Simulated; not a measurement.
SiMo3 (A15 (Cr3Si type), Pm-3n), r²SCAN in a plane-wave PAW code, all energies at zero smearing, with the estimated change up to a 700 eV cutoff added, with one set of potentials and settings (totals compare only within such a set). Cell of 8 atoms (2 Si, 6 Mo): -31086.394 eV.

```json
[
 {"element": "Si", "reference phase": "Fd-3m, 2 atoms in the cell", "E (eV/atom)": "-639.0667"},
 {"element": "Mo", "reference phase": "Im-3m, 1 atoms in the cell", "E (eV/atom)": "-4967.5975"}
]
```

Formation energy per atom, worked out: (-31086.394 − 2×(-639.0667) − 6×(-4967.5975))/8 = -0.334 eV/atom (-32 kJ per mol of atoms), at 0 K, without zero-point energy or fitted corrections.

Measured, for comparison: ΔH_f (eV/atom) -0.32 [room temperature; 298 K; as given in CRC Handbook of Chemistry and Physics, Standard Thermodynamic Properties of Chemical Substances] against -0.33. The calculation is for a static lattice.

The cell was relaxed with r²SCAN under the symmetry of its start. The run is not spin-polarised. The references are the lowest solids computed at this level, not always the standard phases.

Potentials: the later of the program's two PAW sets.
